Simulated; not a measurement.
An input:

```yaml
crystal:
  lattice:
    - [3.9040068426, 0.0, 0.0]
    - [-1.9520034213, 3.3809691022, 0.0]
    - [0.0, 0.0, 12.5414671229]
  atoms:
    - { symbol: Nd, position: [0.0, 0.0, 0.0], spin: 3.855 }
    - { symbol: Nd, position: [0.0, 0.0, 0.5], spin: 3.874 }
    - { symbol: Nd, position: [0.3333333333, 0.6666666667, 0.75], spin: 3.825 }
    - { symbol: Nd, position: [0.6666666667, 0.3333333333, 0.25], spin: 3.825 }
hamiltonian:
  xc: rpbe
  pseudopotentials:
    kind: paw
    paw:
      Nd: "pseudopotentials/Nd.paw"
basis:
  ecutwfc: 420
  fft_grid_basis: typed
kpoints:
  mp_grid: { grid: [13, 13, 4], shift: [0, 0, 0] }
magnetization:
  spin_polarized: true
scf:
  occupations: { method: fermi_dirac, width: 0.05 }
output:
  stress: true
```

Output

```
band count auto-derived: 59 (N_el = 56.0; filled up to band 28; 43 by the electrons, moments and atoms)
Engine: dft, aarch64-unknown-linux-gnu
Pseudopotentials: kind: paw
Pseudopotential: Nd, paw, valence charge 14, recommended cutoff 420 eV (normal) 
Functional definition: RPBE
  parameter kappa = 0.804
  parameter beta = 0.06672455060314922
  exchange = rpbe_x(kappa = kappa, mu = beta*pi^2/3)
  correlation = pbe_c(beta = beta)
Crystal: 4 atoms, lattice volume = 165.539 Å³
Basis set: ecut = 420 eV, 3281 PW (Γ)
Bands: 59, of which v1, the nominal top of the filled ones, is band 28 counted from 1 (27 counted from 0)
Symmetry: 12 space group operations
Space group: P-3m1 (ITA 164), of the structure as read, at distance tolerance 5.5e-5 Å
Magnetic group: BNS 164.85 (UNI 1315), of the structure as read, at distance tolerance 5.5e-5 Å
k-points: 77 of 676
Non-local potential: Nd, projectors of the file, l = 0: 3, l = 1: 2, l = 2: 2, l = 3: 3
PAW form: soft (Blöchl's): semilocal exchange-correlation on the pseudo side does not see the compensation charge
PAW frozen core: Nd, regenerated for the run's functional, and the local potential with it (the file was generated under x = pbe(κ = 0.804, μ = 0.2195149727645171), c = pbe(β = 0.06672455060314922))
PAW one-centre angular grid: Nd, 590 points (default); XC on 64 Gauss nodes
Initial density: superposition of atomic densities (chi_scale 0.1, normalization cell)
Starting moments: Σ|m| = 15.379 μB on 4 of 4 sites
Initial wavefunctions: pseudopotential atomic-orbital guess
Functional: x = rpbe, c = pbe(β = 0.06672455060314922)
iter 1 solved again at ethr=1.02e-4 eV; its pass at ethr=3.10e-3 eV (dr2=5.69e-2 eV) is discarded
SCF iter   1: F=—  HF=-29358.776242 eV  |F-HF|=—  |Δ(HF+E_count)|=         —  Δρ=5.32e-2 (↑5.32e-2 ↓4.78e-2)  dr2=5.67e-2  dr2_m=3.85e0  M=15.844 μB ∫|m|=15.844 μB  β_m=0.30  ethr=1.02e-4  ⟨swp⟩=2.1  Hψ=43124  notcnv=0
Mixer restart at iter 1: flushing history
spin=Collinear: Kerker preconditioning applied to the charge; magnetization (m = ρ↑ − ρ↓) channel mixes plain (no charge-response kernel on spin).
SCF iter   2: F=—  HF=-29360.637788 eV  |F-HF|=—  |Δ(HF+E_count)|=         —  Δρ=4.10e-2 (↑4.10e-2 ↓3.36e-2)  dr2=8.04e-2  dr2_m=2.06e0  M=16.101 μB ∫|m|=16.101 μB  β_m=0.30  ethr=1.01e-4  ⟨swp⟩=2.3  Hψ=18284  notcnv=0
...
SCF iter  26: F=—  HF=-29364.330245 eV  |F-HF|=—  |Δ(HF+E_count)|=         —  Δρ=8.19e-4 (↑8.19e-4 ↓1.90e-4)  dr2=5.19e-4  dr2_m=2.61e-4  M=16.913 μB ∫|m|=16.913 μB  ethr=3.03e-6  ⟨swp⟩=2.0  Hψ=16996  notcnv=0  defer=1352
Mixer restart at iter 26: flushing history
SCF iter  27: F=—  HF=-29364.520069 eV  |F-HF|=—  |Δ(HF+E_count)|=         —  Δρ=3.13e-5 (↑3.13e-5 ↓6.94e-6)  dr2=1.59e-6  dr2_m=3.79e-7  M=17.036 μB ∫|m|=17.036 μB  β_m=0.88  ethr=5.72e-9  ⟨swp⟩=6.3  Hψ=22819  notcnv=0  defer=895
SCF iter  28: F=—  HF=-29364.520071 eV  |F-HF|=—  |Δ(HF+E_count)|=   2.02e-6  Δρ=1.86e-5 (↑1.86e-5 ↓5.31e-6)  dr2=2.69e-7  dr2_m=1.46e-7  M=17.037 μB ∫|m|=17.037 μB  β_m=0.92  ethr=2.84e-9  ⟨swp⟩=2.0  Hψ=14884  notcnv=0  defer=895
SCF iter  29: F=—  HF=-29364.520072 eV  |F-HF|=—  |Δ(HF+E_count)|=   7.48e-7  Δρ=1.51e-5 (↑1.51e-5 ↓3.18e-6)  dr2=2.50e-7  dr2_m=8.96e-8  M=17.037 μB ∫|m|=17.037 μB  β_m=0.96  ethr=4.80e-10  ⟨swp⟩=2.0  Hψ=13752  notcnv=0  defer=895
SCF iter  30: F=—  HF=-29364.520073 eV  |F-HF|=—  |Δ(HF+E_count)|=   1.21e-6  Δρ=6.98e-6 (↑6.98e-6 ↓1.58e-6)  dr2=3.94e-8  dr2_m=1.87e-8  M=17.037 μB ∫|m|=17.037 μB  β_m=0.98  ethr=4.47e-10  ⟨swp⟩=2.1  Hψ=13844  notcnv=0  defer=895
SCF iter  31: F=—  HF=-29364.520074 eV  |F-HF|=—  |Δ(HF+E_count)|=   5.06e-7  Δρ=5.85e-6 (↑5.85e-6 ↓9.56e-7)  dr2=6.52e-8  dr2_m=1.27e-8  M=17.037 μB ∫|m|=17.037 μB  β_m=0.99  ethr=7.03e-11  ⟨swp⟩=3.1  Hψ=15186  notcnv=0  defer=895
SCF iter  32: F=—  HF=-29364.520074 eV  |F-HF|=—  |Δ(HF+E_count)|=   1.14e-7  Δρ=4.37e-6 (↑4.37e-6 ↓1.03e-6)  dr2=3.34e-8  dr2_m=6.91e-9  M=17.036 μB ∫|m|=17.036 μB  β_m=0.99  ethr=7.03e-11  ⟨swp⟩=2.2  Hψ=13860  notcnv=0  defer=895
SCF iter  33: F=—  HF=-29364.520074 eV  |F-HF|=—  |Δ(HF+E_count)|=   4.85e-8  Δρ=1.51e-6 (↑1.51e-6 ↓6.45e-7)  dr2=5.97e-9  dr2_m=9.30e-10  M=17.036 μB ∫|m|=17.036 μB  β_m=1.00  ethr=5.97e-11  ⟨swp⟩=2.0  Hψ=13744  notcnv=0  defer=895
SCF iter  34: F=-29364.520074 eV  HF=-29364.520074 eV  |F-HF|=1.41e-8  |Δ(HF+E_count)|=   7.89e-9  Δρ=2.33e-6 (↑2.33e-6 ↓2.65e-7)  dr2=1.53e-8  dr2_m=2.07e-9  M=17.036 μB ∫|m|=17.036 μB  ethr=1.07e-11  ⟨swp⟩=2.6  Hψ=26687  notcnv=0
SCF 1 converged in 34 iterations: F = -29364.520074 eV  dr2 = 1.53e-8
Symmetry: 6 space group operations
k-points: 115 of 676
Initial density: read from a saved state, or passed on in memory by an earlier SCF of this step, an earlier step, the calling program or the single point that the run made first
Starting moments: Σ|m| = 15.379 μB on 4 of 4 sites; this step starts from the density that it was given
Initial wavefunctions: those read from a saved state, or passed on in memory by an earlier step or the calling program
iter 1 solved again at ethr=2.74e-11 eV; its pass at ethr=1.79e-6 eV (dr2=1.53e-8 eV) is discarded
SCF iter   1: F=—  HF=-29364.520074 eV  |F-HF|=—  |Δ(HF+E_count)|=         —  Δρ=2.33e-6 (↑2.33e-6 ↓2.65e-7)  dr2=1.53e-8  dr2_m=2.07e-9  M=17.036 μB ∫|m|=17.036 μB  ethr=2.74e-11  ⟨swp⟩=1.0  Hψ=75340  notcnv=0
spin=Collinear: Kerker preconditioning applied to the charge; magnetization (m = ρ↑ − ρ↓) channel mixes plain (no charge-response kernel on spin).
SCF iter   2: F=—  HF=-29364.550967 eV  |F-HF|=—  |Δ(HF+E_count)|=   3.09e-2  Δρ=7.62e-3 (↑7.62e-3 ↓4.64e-4)  dr2=3.70e-1  dr2_m=2.15e-2  M=17.039 μB ∫|m|=17.039 μB  ethr=1.79e-6  ⟨swp⟩=1.8  Hψ=61085  notcnv=0
SCF iter   3: F=—  HF=-29364.598753 eV  |F-HF|=—  |Δ(HF+E_count)|=   4.78e-2  Δρ=3.91e-3 (↑3.91e-3 ↓2.64e-4)  dr2=6.07e-2  dr2_m=5.64e-3  M=16.984 μB ∫|m|=16.984 μB  ethr=1.79e-6  ⟨swp⟩=1.1  Hψ=45113  notcnv=0
SCF iter   4: F=—  HF=-29364.602638 eV  |F-HF|=—  |Δ(HF+E_count)|=   3.88e-3  Δρ=1.35e-3 (↑1.35e-3 ↓8.02e-5)  dr2=5.98e-3  dr2_m=6.58e-4  M=16.945 μB ∫|m|=16.945 μB  ethr=1.79e-6  ⟨swp⟩=1.0  Hψ=38256  notcnv=0
SCF iter   5: F=—  HF=-29364.602583 eV  |F-HF|=—  |Δ(HF+E_count)|=   5.54e-5  Δρ=3.87e-4 (↑3.87e-4 ↓1.62e-5)  dr2=3.57e-4  dr2_m=5.59e-5  M=16.938 μB ∫|m|=16.938 μB  ethr=1.79e-6  ⟨swp⟩=1.0  Hψ=28079  notcnv=0
SCF iter   6: F=—  HF=-29364.602578 eV  |F-HF|=—  |Δ(HF+E_count)|=   5.07e-6  Δρ=1.60e-5 (↑1.60e-5 ↓3.23e-6)  dr2=7.04e-7  dr2_m=8.32e-8  M=16.940 μB ∫|m|=16.940 μB  ethr=1.06e-6  ⟨swp⟩=1.0  Hψ=28060  notcnv=0
SCF iter   7: F=—  HF=-29364.602578 eV  |F-HF|=—  |Δ(HF+E_count)|=   1.48e-7  Δρ=2.58e-6 (↑2.58e-6 ↓4.30e-7)  dr2=4.26e-8  dr2_m=2.52e-9  M=16.939 μB ∫|m|=16.939 μB  ethr=1.79e-10  ⟨swp⟩=2.2  Hψ=34780  notcnv=0
```

The calculation hadn't finished when its time ran out.

The f occupation was not exhaustively searched.
